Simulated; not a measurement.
Tetragonal perovskite BaTiO₃, treated with LDA (PAW).

Numerical settings: plane-wave cutoff 520 eV, 8×8×8 k mesh, Fermi–Dirac smearing 0.01 eV, no spin polarisation, scalar-relativistic PAW data made under PBE.

Shape and atoms are relaxed at each volume. At the smallest volume the tetragonal distortion vanishes: the cell relaxes to practically cubic, with a and c both 3.889 Å.

Pressure at four volumes; x = ln(V/12.255 Å³). One pressure is withheld.

```json
[
 {"V (Å³/atom)": "11.765", "x": "-0.0408", "P (GPa)": "?"},
 {"V (Å³/atom)": "12.010", "x": "-0.0202", "P (GPa)": "3.35"},
 {"V (Å³/atom)": "12.255", "x": "0.0000", "P (GPa)": "0.00"},
 {"V (Å³/atom)": "12.745", "x": "0.0392", "P (GPa)": "-5.01"}
]
```

Problem. Pass a parabola P(x) through the three rows shown, estimate the bulk modulus and its pressure derivative near zero pressure, and predict the withheld pressure.

Solution. Slopes between the rows: (0.00 − (3.35))/(0.0000 − (-0.0202)) = -165.84 and (-5.01 − (0.00))/(0.0392 − (0.0000)) = -127.81 GPa. Their difference over the span 0.0594 is c = 38.03/0.0594 = 640.2 GPa, so P(x) = 3.35 + (-165.84)(x − (-0.0202)) + 640.2 (x − (-0.0202))(x − (0.0000)). At the middle row B = −dP/dx = −[-165.84 + 640.2 × 0.0202] = 152.9 GPa, and B′ = dB/dP = 2c/B = 8.4. At x = -0.0408 the parabola gives 7.30 GPa; the run gives 7.38 GPa. The Birch–Murnaghan fit to the energies at all volumes has B0 = 152 GPa and B′ = 8.6. The Birch–Murnaghan fit spans the change from tetragonal to practically cubic. The parabola's three rows are all tetragonal, but their c/a changes with volume. So neither B′ is that of a cell of fixed shape.

Spin–orbit coupling is not included.

The program is a first-principles code.
